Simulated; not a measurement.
A made-up structure of C3H2S, closed shell:

```xyz
6
angstrom
C 0.5300 0.2936 0.1791
C 0.6517 -0.3016 -0.9954
S -1.0899 -0.6036 -0.3687
C -0.4434 0.4171 1.0655
H 1.3036 -1.1020 -1.3109
H -2.2384 -1.3080 -0.5548
```

It is relaxed with PBE-D4/def2-SVP and then PBE0-D4/def2-TZVP. Atoms count as bonded within 1.22 times the sum of their covalent radii (H–H: 0.88 Å). The end point is not checked to be a true minimum.

(1) Does its bonding change? (A judgement: the text doesn't fix the answer.)

Results:

(1) Computed: No: no bond forms or breaks.

Where it ends: The first stage lowers the energy by 2.64 eV in 14 steps. It ends as C₃H₂S ([C]1[C]2[CH][SH]12):
| atom | x (Å) | y (Å) | z (Å) |
| --- | --- | --- | --- |
| C1 | 0.3456 | 0.0099 | 0.2875 |
| C2 | 0.6758 | -0.2239 | -1.0618 |
| S3 | -1.1760 | -0.1149 | -0.6381 |
| C4 | -0.5637 | 0.4071 | 1.1457 |
| H5 | 0.9303 | -1.2645 | -1.2931 |
| H6 | -1.4984 | -1.4181 | -0.4255 |

Labels in which every atom is bracketed show which atoms are joined, not bond orders.

For scale, one of the runs: PBE0-D4/def2-TZVP relaxation, 142 basis functions, launched by `dft run in.yaml --threads 2 --pin off --events-out ev --progress --plain --max-ram 4352MiB`. The run took about 27 s on 2 CPU threads of an Arm Neoverse V2 (shared host).
